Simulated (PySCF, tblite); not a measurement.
# C₄H₆O: bond homolysis

Aim: compute the bond homolysis of C₄H₆O (`C=C=CCO`).

Programs: tblite 0.8.0 and PySCF 2.14.0, with routines of our own; each step states its level. All values are computed. Atoms count from 0.

### 1 The system as given

11 atoms, charge 0, multiplicity 1; geometry from: start built from the parent or by distance geometry.

### 2 Geometry optimisation with GFN2-xTB

What the job is given:

```
{"job": {"kind": "relax", "xc": "GFN2-xTB", "basis": "xTB"}, "charge": 0, "multiplicity": 1}
C      2.149800     0.632500     0.515000
C      1.051700     0.069800     0.047300
C      0.008100    -0.526800    -0.381200
C     -1.330400    -0.542000     0.289700
O     -2.251800     0.238500    -0.405600
H      2.583400     0.306400     1.435400
H      2.595900     1.458100    -0.038300
H      0.044400    -0.986700    -1.354600
H     -1.259400    -0.186600     1.335200
H     -1.719200    -1.583800     0.347000
H     -1.861800     1.125800    -0.487100
```

Started as:

```console
> OMP_NUM_THREADS=1 python redox_run.py task.json out
```

The driver reads the jobs from task.json and runs them one after another.

Standard output:

```text
step      E/eV     max force
  0    -424.11532    2.931
  1    -424.09044    4.878
  2    -424.19947    0.647
  3    -424.22601    0.595
  4    -424.33346    1.566
  5    -424.38759    1.165
  6    -424.42273    0.432
  7    -424.44592    0.403
  8    -424.46021    0.478
  9    -424.46571    0.239
 10    -424.46928    0.160
 11    -424.47270    0.284
 12    -424.47643    0.308
 13    -424.47953    0.192
 14    -424.48218    0.143
 15    -424.48458    0.195
 16    -424.48668    0.202
 17    -424.48833    0.120
 18    -424.48944    0.074
 19    -424.49016    0.090
 20    -424.49069    0.087
 21    -424.49110    0.050
 22    -424.49140    0.040
 23    -424.49164    0.053
 24    -424.49190    0.064
 25    -424.49226    0.061
 26    -424.49268    0.075
 27    -424.49307    0.066
 28    -424.49333    0.045
 29    -424.49351    0.040
 30    -424.49367    0.033
 31    -424.49380    0.040
 32    -424.49391    0.032
 33    -424.49401    0.026
 34    -424.49410    0.036
 35    -424.49421    0.041
 36    -424.49431    0.032
 37    -424.49438    0.031
 38    -424.49446    0.028
 39    -424.49453    0.039
 40    -424.49459    0.033
 41    -424.49463    0.021
 42    -424.49469    0.027
 43    -424.49477    0.045
 44    -424.49485    0.048
 45    -424.49492    0.031
 46    -424.49495    0.018
 47    -424.49498    0.019
 48    -424.49501    0.029
 49    -424.49504    0.021
 50    -424.49507    0.013
 51    -424.49509    0.018
 52    -424.49514    0.037
 53    -424.49522    0.055
 54    -424.49533    0.052
 55    -424.49547    0.040
 56    -424.49563    0.053
 57    -424.49587    0.070
 58    -424.49622    0.110
 59    -424.49661    0.104
 60    -424.49688    0.050
 61    -424.49699    0.018
 62    -424.49703    0.025
 63    -424.49707    0.027
 64    -424.49710    0.021
 65    -424.49714    0.016
 66    -424.49716    0.022
 67    -424.49719    0.027
 68    -424.49722    0.020
 69    -424.49727    0.016
 70    -424.49730    0.017
 71    -424.49737    0.033
 72    -424.49743    0.034
 73    -424.49750    0.025
 74    -424.49756    0.023
 75    -424.49761    0.021
 76    -424.49765    0.019
 77    -424.49767    0.010
```

Relaxation path: (not every step is listed) (the energy doesn't fall at every step)

| step | energy from step 0 (eV) | largest force (eV/Å) |
| --- | --- | --- |
| 0 | 0.0000 | 2.9307 |
| 1 | 0.0249 | 4.8778 |
| 2 | -0.0842 | 0.6472 |
| 3 | -0.1107 | 0.5953 |
| 4 | -0.2181 | 1.5658 |
| 5 | -0.2723 | 1.1648 |
| 6 | -0.3074 | 0.4323 |
| 7 | -0.3306 | 0.4030 |
| 8 | -0.3449 | 0.4784 |
| 14 | -0.3669 | 0.1426 |
| 20 | -0.3754 | 0.0874 |
| 26 | -0.3774 | 0.0749 |
| 32 | -0.3786 | 0.0318 |
| 38 | -0.3791 | 0.0276 |
| 44 | -0.3795 | 0.0479 |
| 50 | -0.3798 | 0.0130 |
| 56 | -0.3803 | 0.0528 |
| 62 | -0.3817 | 0.0246 |
| 68 | -0.3819 | 0.0197 |
| 72 | -0.3821 | 0.0338 |
| 73 | -0.3822 | 0.0251 |
| 74 | -0.3822 | 0.0228 |
| 75 | -0.3823 | 0.0207 |
| 76 | -0.3823 | 0.0190 |
| 77 | -0.3824 | 0.0100 |

Close pairs (by a distance rule), those that changed most:

| bond | before (Å) | after (Å) | change (Å) |
| --- | --- | --- | --- |
| C0–C1 | 1.320 | 1.294 | -0.026 |
| C1–C2 | 1.276 | 1.297 | +0.020 |
| C3–H9 | 1.113 | 1.094 | -0.019 |
| C3–O4 | 1.393 | 1.411 | +0.018 |
| C2–C3 | 1.497 | 1.509 | +0.011 |
| C0–H6 | 1.089 | 1.078 | -0.011 |
| C0–H5 | 1.068 | 1.078 | +0.010 |
| O4–H10 | 0.973 | 0.964 | -0.009 |

The end geometry stands in the next job.

### 3 Harmonic vibrations with GFN2-xTB

What the job is given:

```
{"job": {"kind": "ir", "xc": "GFN2-xTB", "basis": "xTB"}, "charge": 0, "multiplicity": 1}
C      2.158804     0.595440     0.548265
C      1.094987     0.043597     0.060592
C      0.019014    -0.515974    -0.398119
C     -1.311918    -0.477124     0.311458
O     -2.315872     0.136353    -0.468079
H      2.843347     0.048926     1.176907
H      2.416843     1.620755     0.336025
H      0.019255    -1.018085    -1.356437
H     -1.204546     0.031577     1.279793
H     -1.667917    -1.496848     0.486327
H     -2.041149     1.036724    -0.673866
```

Standard output:

```text
mode    cm-1     km/mol
  1      54.9      2.75
  2     172.7      2.32
  3     305.0     10.27
  4     320.5     46.91
  5     372.0    123.84
  6     511.3      3.98
  7     578.3      4.66
  8     847.1     41.46
  9     852.7     14.72
 10     898.6     29.96
 11     971.8      1.37
 12    1031.6      1.41
 13    1061.0    128.18
 14    1133.2      5.95
 15    1153.1      2.51
 16    1283.4      8.96
 17    1318.5     50.24
 18    1338.4     57.38
 19    1441.1      1.65
 20    1463.4      1.11
 21    2095.2    134.46
 22    2883.4     60.86
 23    2956.2     27.22
 24    3046.2     19.77
 25    3075.7     14.19
 26    3082.6     16.08
 27    3547.8      6.52
ZPE 226.067  H(298)-E 244.748  G(298)-E 149.945 kJ/mol  S 317.97 J/(mol K)
```

The strongest bands and the atoms that carry them (share of the mass-weighted mode):

| cm⁻¹ | km/mol | atoms |
| --- | --- | --- |
| 320 | 46.9 | H10 40 %, H7 13 %, H6 12 %, H5 11 % |
| 372 | 123.8 | H10 39 %, O4 26 % |
| 847 | 41.5 | H5 42 %, H6 34 %, C0 21 % |
| 1061 | 128.2 | C3 47 %, O4 39 % |
| 1318 | 50.2 | H10 27 %, H9 25 % |
| 1338 | 57.4 | H8 25 %, H9 19 %, C3 15 % |
| 2095 | 134.5 | C1 67 %, C2 16 %, C0 15 % |
| 2883 | 60.9 | H8 92 % |

### 4 Optimising the geometry at PBE0-D3(BJ)/def2-SVP

Settings changed since step 3:

```diff
@@ -1,2 +1,2 @@
-{"job": {"kind": "ir", "xc": "GFN2-xTB", "basis": "xTB"}, "charge": 0, "multiplicity": 1}
+{"job": {"xc": "PBE0", "basis": "def2-SVP", "d3": "d3bj", "grid": 1, "kind": "geom"}, "charge": 0, "multiplicity": 1}
 C      2.158804     0.595440     0.548265
```

Standard output:

```text
step   0  E = -230.74598082  max force = 0.018990
step   1  E = -230.74744491  max force = 0.002878
step   2  E = -230.74744845  max force = 0.000942
step   3  E = -230.74745880  max force = 0.000272
optimisation converged
```

It took 9.4 s on 1 thread of Arm Neoverse V2, shared host.

Relaxation path:

| step | energy from step 0 (eV) | largest force component (eV/Å) |
| --- | --- | --- |
| 0 | 0.0000 | 0.9765 |
| 1 | -0.0398 | 0.1480 |
| 2 | -0.0399 | 0.0484 |
| 3 | -0.0402 | 0.0140 |

Close pairs (by a distance rule), those that changed most:

| bond | before (Å) | after (Å) | change (Å) |
| --- | --- | --- | --- |
| C0–H5 | 1.078 | 1.095 | +0.017 |
| C0–H6 | 1.078 | 1.095 | +0.017 |
| C2–H7 | 1.082 | 1.098 | +0.016 |
| C0–C1 | 1.294 | 1.308 | +0.014 |
| C1–C2 | 1.297 | 1.310 | +0.014 |
| C3–O4 | 1.411 | 1.402 | -0.009 |
| C3–H9 | 1.094 | 1.102 | +0.008 |
| C3–H8 | 1.099 | 1.107 | +0.008 |

The end geometry stands in the next job.

| at the end point | value |
| --- | --- |
| point group (found at 0.08 Å tolerance) | C1 |
| rotational constants (GHz, main isotopes) | 20.275, 2.300, 2.270 |
| dipole moment (D) | 1.50 |

### 5 Single point (C4H6O): M06-2X/def2-TZVP

Geometry: PBE0-D3(BJ)/def2-SVP.

What the job is given:

```
{"job": {"kind": "sp", "xc": "M06-2X", "basis": "def2-TZVP", "grid": 3}, "charge": 0, "multiplicity": 1}
C      2.178942     0.597552     0.568988
C      1.097022     0.050671     0.077653
C      0.004727    -0.498159    -0.394622
C     -1.331296    -0.464023     0.299709
O     -2.331483     0.103826    -0.502791
H      2.861991     0.029639     1.209591
H      2.438839     1.638865     0.350886
H      0.033244    -1.001773    -1.369712
H     -1.225994     0.047417     1.275493
H     -1.659051    -1.495372     0.509803
H     -2.050860     0.998157    -0.724995
```

Standard output:

```text
coarse grid: 40736 points
cycle   1  E = -231.1098717046  dE =  7.405e-01  |g| = 5.605e-01  |ddm| = 2.496e+00
cycle   2  E = -231.1042620094  dE =  5.610e-03  |g| = 6.360e-01  |ddm| = 1.072e+00
cycle   3  E = -231.1714843714  dE = -6.722e-02  |g| = 5.623e-02  |ddm| = 5.188e-01
cycle   4  E = -231.1720605924  dE = -5.762e-04  |g| = 2.237e-02  |ddm| = 7.168e-02
cycle   5  E = -231.1721803585  dE = -1.198e-04  |g| = 7.437e-03  |ddm| = 2.412e-02
cycle   6  E = -231.1721933484  dE = -1.299e-05  |g| = 2.614e-03  |ddm| = 8.323e-03
cycle   7  E = -231.1721950465  dE = -1.698e-06  |g| = 3.732e-04  |ddm| = 2.116e-03
final grid: 129408 points
cycle   8  E = -231.1730644123  dE = -7.546e-06  |g| = 8.189e-04  |ddm| = 1.918e-02
cycle   9  E = -231.1730645433  dE = -1.310e-07  |g| = 5.509e-04  |ddm| = 2.111e-03
cycle  10  E = -231.1730646097  dE = -6.636e-08  |g| = 1.944e-04  |ddm| = 6.096e-04
cycle  11  E = -231.1730646180  dE = -8.370e-09  |g| = 8.033e-05  |ddm| = 2.289e-04
converged SCF energy = -231.1730646180
```

Run time: 11 s. Hardware: 1 thread of Arm Neoverse V2, shared host.

### 6 Relaxing the molecule with GFN2-xTB

This step treats C₄H₅ radical, labelled `[CH2]C=C=C` (the label fixes atoms and charge, not where charge and spin sit).

What the job is given:

```
{"job": {"kind": "relax", "xc": "GFN2-xTB", "basis": "xTB"}, "charge": 0, "multiplicity": 2}
C      2.195200     0.591400     0.563700
C      1.086300     0.059300     0.054600
C      0.022200    -0.505800    -0.391400
C     -1.333800    -0.449400     0.279100
H      2.858800     0.025800     1.220900
H      2.427800     1.637100     0.342100
H      0.033700    -0.995900    -1.380700
H     -1.214500     0.056400     1.280500
H     -1.650000    -1.502200     0.508600
```

Standard output:

```text
step      E/eV     max force
  0    -297.53980    4.012
  1    -297.74881    6.385
  2    -298.04800    1.776
  3    -298.16944    1.083
  4    -298.24865    1.236
  5    -298.30258    0.596
  6    -298.33192    0.615
  7    -298.36809    0.595
  8    -298.39519    0.492
  9    -298.42216    0.511
 10    -298.44816    0.401
 11    -298.47054    0.457
 12    -298.48463    0.360
 13    -298.49489    0.327
 14    -298.50395    0.292
 15    -298.51014    0.345
 16    -298.51545    0.186
 17    -298.51772    0.139
 18    -298.51934    0.162
 19    -298.52181    0.239
 20    -298.52493    0.256
 21    -298.52811    0.196
 22    -298.53110    0.157
 23    -298.53443    0.196
 24    -298.53902    0.233
 25    -298.54285    0.165
 26    -298.54448    0.111
 27    -298.54574    0.110
 28    -298.54657    0.094
 29    -298.54744    0.108
 30    -298.54822    0.083
 31    -298.54864    0.050
 32    -298.54881    0.033
 33    -298.54892    0.031
 34    -298.54904    0.035
 35    -298.54913    0.031
 36    -298.54919    0.020
 37    -298.54922    0.017
 38    -298.54926    0.021
 39    -298.54930    0.024
 40    -298.54935    0.020
 41    -298.54939    0.022
 42    -298.54943    0.018
 43    -298.54946    0.019
 44    -298.54950    0.018
 45    -298.54953    0.014
 46    -298.54955    0.010
```

Along the way: (not every step is listed)

| step | energy from step 0 (eV) | largest force (eV/Å) |
| --- | --- | --- |
| 0 | 0.0000 | 4.0124 |
| 1 | -0.2090 | 6.3849 |
| 2 | -0.5082 | 1.7758 |
| 3 | -0.6296 | 1.0826 |
| 4 | -0.7088 | 1.2357 |
| 5 | -0.7628 | 0.5956 |
| 6 | -0.7921 | 0.6154 |
| 7 | -0.8283 | 0.5947 |
| 8 | -0.8554 | 0.4918 |
| 11 | -0.9307 | 0.4572 |
| 14 | -0.9641 | 0.2915 |
| 17 | -0.9779 | 0.1390 |
| 20 | -0.9851 | 0.2561 |
| 23 | -0.9946 | 0.1957 |
| 26 | -1.0047 | 0.1112 |
| 29 | -1.0076 | 0.1080 |
| 32 | -1.0090 | 0.0327 |
| 35 | -1.0093 | 0.0306 |
| 38 | -1.0095 | 0.0212 |
| 41 | -1.0096 | 0.0217 |
| 42 | -1.0096 | 0.0180 |
| 43 | -1.0097 | 0.0185 |
| 44 | -1.0097 | 0.0179 |
| 45 | -1.0097 | 0.0137 |
| 46 | -1.0097 | 0.0099 |

Close pairs (by a distance rule), those that changed most:

| bond | before (Å) | after (Å) | change (Å) |
| --- | --- | --- | --- |
| C2–C3 | 1.514 | 1.375 | -0.139 |
| C1–C2 | 1.285 | 1.345 | +0.061 |
| C3–H7 | 1.128 | 1.075 | -0.054 |
| C3–H8 | 1.123 | 1.074 | -0.049 |
| C0–C1 | 1.331 | 1.288 | -0.044 |
| C2–H6 | 1.104 | 1.085 | -0.019 |
| C0–H5 | 1.094 | 1.083 | -0.011 |
| C0–H4 | 1.092 | 1.083 | -0.009 |

The next job starts from the end point, and lists it.

### 7 Infrared spectrum with GFN2-xTB

What the job is given:

```
{"job": {"kind": "ir", "xc": "GFN2-xTB", "basis": "xTB"}, "charge": 0, "multiplicity": 2}
C      2.214227     0.646333     0.519617
C      1.140142     0.044052     0.143471
C      0.021918    -0.587216    -0.257964
C     -1.157920    -0.630005     0.446427
H      2.979376     0.157548     1.110187
H      2.421428     1.679508     0.268859
H      0.072441    -1.097707    -1.214411
H     -1.253680    -0.141006     1.398536
H     -2.012385    -1.154703     0.062708
```

Standard output:

```text
mode    cm-1     km/mol
  1     190.9      0.36
  2     195.7      3.13
  3     441.8      0.01
  4     515.8      0.25
  5     527.0      0.63
  6     721.5     24.68
  7     848.7     36.00
  8     903.1     19.32
  9     927.9      1.67
 10     945.5      0.10
 11    1085.3      0.15
 12    1245.8      0.07
 13    1333.3      1.39
 14    1401.0      4.25
 15    1465.7      2.40
 16    1966.3     90.71
 17    2989.3     16.44
 18    3007.6     28.74
 19    3011.1     30.25
 20    3125.3     15.19
 21    3161.6     38.27
ZPE 179.501  H(298)-E 195.225  G(298)-E 107.702 kJ/mol  S 293.55 J/(mol K)
```

Which atoms move in the most intense modes:

| cm⁻¹ | km/mol | atoms |
| --- | --- | --- |
| 722 | 24.7 | H8 37 %, H7 32 %, C3 25 % |
| 849 | 36.0 | H5 38 %, H4 38 %, C0 21 % |
| 903 | 19.3 | H6 49 %, H4 12 %, H5 12 %, H7 10 % |
| 1966 | 90.7 | C1 67 %, C0 25 % |
| 2989 | 16.4 | H5 46 %, H4 44 % |
| 3008 | 28.7 | H4 49 %, H5 47 % |
| 3011 | 30.2 | H6 93 % |
| 3162 | 38.3 | H8 55 %, H7 35 %, C3 10 % |

### 8 Geometry optimisation at PBE0-D3(BJ)/def2-SVP

This step treats C₄H₅ radical, labelled `[CH2]C=C=C` (the label fixes atoms and charge, not where charge and spin sit).

Settings changed since step 7:

```diff
@@ -1,2 +1,2 @@
-{"job": {"kind": "ir", "xc": "GFN2-xTB", "basis": "xTB"}, "charge": 0, "multiplicity": 2}
+{"job": {"xc": "PBE0", "basis": "def2-SVP", "d3": "d3bj", "grid": 1, "kind": "geom"}, "charge": 0, "multiplicity": 2}
 C      2.214227     0.646333     0.519617
```

Standard output:

```text
step   0  E = -155.02004282  max force = 0.011281
step   1  E = -155.02175543  max force = 0.001955
step   2  E = -155.02176301  max force = 0.000180
optimisation converged
```

Run time: 6.4 s. Hardware: 1 thread of Arm Neoverse V2, shared host.

Step by step:

| step | energy from step 0 (eV) | largest force component (eV/Å) |
| --- | --- | --- |
| 0 | 0.0000 | 0.5801 |
| 1 | -0.0466 | 0.1005 |
| 2 | -0.0468 | 0.0093 |

Close pairs (by a distance rule), those that changed most:

| bond | before (Å) | after (Å) | change (Å) |
| --- | --- | --- | --- |
| C2–C3 | 1.375 | 1.395 | +0.020 |
| C3–H8 | 1.074 | 1.091 | +0.017 |
| C3–H7 | 1.075 | 1.092 | +0.017 |
| C0–C1 | 1.288 | 1.304 | +0.017 |
| C0–H4 | 1.083 | 1.099 | +0.016 |
| C0–H5 | 1.083 | 1.099 | +0.016 |
| C2–H6 | 1.085 | 1.098 | +0.013 |
| C1–C2 | 1.345 | 1.353 | +0.008 |

The end geometry stands in the next job.

| at the end point | value |
| --- | --- |
| point group (found at 0.08 Å tolerance) | Cs |
| rotational constants (GHz, main isotopes) | 41.819, 4.386, 4.082 |
| dipole moment (D) | 0.09 |
| ⟨S²⟩ | 0.789 |

### 9 Single point (C₄H₅ radical): M06-2X/def2-TZVP

Geometry: PBE0-D3(BJ)/def2-SVP.

What the job is given:

```
{"job": {"kind": "sp", "xc": "M06-2X", "basis": "def2-TZVP", "grid": 3}, "charge": 0, "multiplicity": 2}
C      2.238085     0.658816     0.514801
C      1.149167     0.047959     0.137419
C      0.021209    -0.587573    -0.256131
C     -1.176577    -0.638247     0.456952
H      3.007680     0.151431     1.112645
H      2.432772     1.708045     0.253463
H      0.068605    -1.104326    -1.224311
H     -1.277944    -0.142219     1.424321
H     -2.036444    -1.177444     0.056594
```

Standard output:

```text
coarse grid: 33080 points
cycle   1  E = -155.2786516339  dE =  5.022e-01  |g| = 1.646e-01  |ddm| = 1.631e+00
cycle   2  E = -155.2925224151  dE = -1.387e-02  |g| = 9.943e-02  |ddm| = 2.441e-01
cycle   3  E = -155.2974387392  dE = -4.916e-03  |g| = 3.503e-02  |ddm| = 1.064e-01
cycle   4  E = -155.2982906181  dE = -8.519e-04  |g| = 2.092e-02  |ddm| = 4.253e-02
cycle   5  E = -155.2986194840  dE = -3.289e-04  |g| = 6.317e-03  |ddm| = 1.870e-02
cycle   6  E = -155.2987369194  dE = -1.174e-04  |g| = 2.855e-03  |ddm| = 1.885e-02
cycle   7  E = -155.2987521170  dE = -1.520e-05  |g| = 1.599e-03  |ddm| = 6.393e-03
cycle   8  E = -155.2987555190  dE = -3.402e-06  |g| = 4.715e-04  |ddm| = 2.982e-03
final grid: 105512 points
cycle   9  E = -155.2995258898  dE = -6.108e-06  |g| = 7.733e-04  |ddm| = 1.260e-02
cycle  10  E = -155.2995260776  dE = -1.878e-07  |g| = 7.498e-04  |ddm| = 1.544e-03
cycle  11  E = -155.2995263738  dE = -2.963e-07  |g| = 1.607e-04  |ddm| = 5.643e-04
cycle  12  E = -155.2995264169  dE = -4.307e-08  |g| = 1.092e-04  |ddm| = 3.253e-04
cycle  13  E = -155.2995264316  dE = -1.468e-08  |g| = 4.117e-05  |ddm| = 1.596e-04
cycle  14  E = -155.2995264390  dE = -7.386e-09  |g| = 2.173e-05  |ddm| = 1.635e-04
converged SCF energy = -155.2995264390
```

Wall time 16 s (1 thread of Arm Neoverse V2, shared host).

### 10 Relaxing the molecule with GFN2-xTB

This step treats C₄H₅O radical, labelled `C=C=CC[O]` (the label fixes atoms and charge, not where charge and spin sit).

What the job is given:

```
{"job": {"kind": "relax", "xc": "GFN2-xTB", "basis": "xTB"}, "charge": 0, "multiplicity": 2}
C      2.195200     0.591400     0.563700
C      1.086300     0.059300     0.054600
C      0.022200    -0.505800    -0.391400
C     -1.333800    -0.449400     0.279100
O     -2.334700     0.100000    -0.491500
H      2.851000     0.027900     1.200800
H      2.439300     1.644700     0.339900
H      0.044700    -0.992800    -1.364700
H     -1.217000     0.040600     1.274300
H     -1.668400    -1.498100     0.515100
```

Standard output:

```text
step      E/eV     max force
  0    -408.07018    2.889
  1    -408.13251    4.190
  2    -408.21430    0.616
  3    -408.22434    0.263
  4    -408.23380    0.227
  5    -408.23743    0.186
  6    -408.24005    0.152
  7    -408.24312    0.172
  8    -408.24589    0.154
  9    -408.24817    0.142
 10    -408.25025    0.152
 11    -408.25282    0.183
 12    -408.25594    0.226
 13    -408.25899    0.186
 14    -408.26126    0.121
 15    -408.26293    0.127
 16    -408.26485    0.144
 17    -408.26716    0.176
 18    -408.26927    0.168
 19    -408.27116    0.141
 20    -408.27322    0.159
 21    -408.27580    0.171
 22    -408.27909    0.204
 23    -408.28257    0.171
 24    -408.28596    0.169
 25    -408.28927    0.158
 26    -408.29239    0.134
 27    -408.29459    0.140
 28    -408.29569    0.094
 29    -408.29615    0.196
 30    -408.29744    0.125
 31    -408.29854    0.109
 32    -408.30057    0.149
 33    -408.30211    0.141
 34    -408.30607    0.143
 35    -408.30938    0.128
 36    -408.31234    0.109
 37    -408.31375    0.092
 38    -408.31466    0.126
 39    -408.31595    0.096
 40    -408.31686    0.081
 41    -408.31791    0.074
 42    -408.31831    0.070
 43    -408.31916    0.078
 44    -408.31976    0.058
 45    -408.32055    0.070
 46    -408.32127    0.077
 47    -408.32179    0.080
 48    -408.32239    0.062
 49    -408.32289    0.056
 50    -408.32361    0.066
 51    -408.32452    0.084
 52    -408.32532    0.077
 53    -408.32584    0.099
 54    -408.32590    0.153
 55    -408.32676    0.104
 56    -408.32715    0.045
 57    -408.32769    0.050
 58    -408.32823    0.054
 59    -408.32843    0.040
 60    -408.32864    0.027
 61    -408.32876    0.020
 62    -408.32883    0.019
 63    -408.32887    0.022
 64    -408.32892    0.021
 65    -408.32899    0.018
 66    -408.32907    0.016
 67    -408.32911    0.012
 68    -408.32913    0.007
```

Step by step: (not every step is listed)

| step | energy from step 0 (eV) | largest force (eV/Å) |
| --- | --- | --- |
| 0 | 0.0000 | 2.8893 |
| 1 | -0.0623 | 4.1904 |
| 2 | -0.1441 | 0.6159 |
| 3 | -0.1542 | 0.2632 |
| 4 | -0.1636 | 0.2271 |
| 5 | -0.1673 | 0.1856 |
| 6 | -0.1699 | 0.1523 |
| 7 | -0.1729 | 0.1722 |
| 8 | -0.1757 | 0.1542 |
| 13 | -0.1888 | 0.1857 |
| 18 | -0.1991 | 0.1683 |
| 23 | -0.2124 | 0.1707 |
| 28 | -0.2255 | 0.0944 |
| 33 | -0.2319 | 0.1407 |
| 38 | -0.2445 | 0.1257 |
| 43 | -0.2490 | 0.0784 |
| 48 | -0.2522 | 0.0621 |
| 53 | -0.2557 | 0.0991 |
| 58 | -0.2581 | 0.0544 |
| 63 | -0.2587 | 0.0217 |
| 64 | -0.2587 | 0.0210 |
| 65 | -0.2588 | 0.0181 |
| 66 | -0.2589 | 0.0163 |
| 67 | -0.2589 | 0.0119 |
| 68 | -0.2590 | 0.0071 |

Close pairs (by a distance rule), those that changed most:

| bond | before (Å) | after (Å) | change (Å) |
| --- | --- | --- | --- |
| C3–O4 | 1.377 | 1.302 | -0.075 |
| C0–C1 | 1.331 | 1.291 | -0.040 |
| C0–H6 | 1.104 | 1.079 | -0.026 |
| C1–C2 | 1.285 | 1.304 | +0.019 |
| C3–H8 | 1.115 | 1.123 | +0.008 |
| C2–H7 | 1.089 | 1.081 | -0.007 |
| C2–C3 | 1.514 | 1.509 | -0.005 |
| C0–H5 | 1.074 | 1.079 | +0.005 |

The next job starts from the end point, and lists it.

(Part 1 of 4 ends here.)
